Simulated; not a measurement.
We consider hcp Cd, described by PBE (plane waves, PAW).

Run with plane-wave cutoff 500 eV, 10×10×1 k mesh (along the axes of the cell as run), Fermi–Dirac smearing 0.1 eV, scalar-relativistic PAW data made under PBE.

Estimate the surface energy of the (11-20) face and work function of the (11-20) face that the calculation returns.


surface energy of the (11-20) face: 0.53 J/m²
work function of the (11-20) face: 4.02 eV

The slab of 16 atoms is relaxed and unreconstructed.

Computed values are for the static lattice.

Cost on a shared machine: about 60 core-minutes (a rough figure).
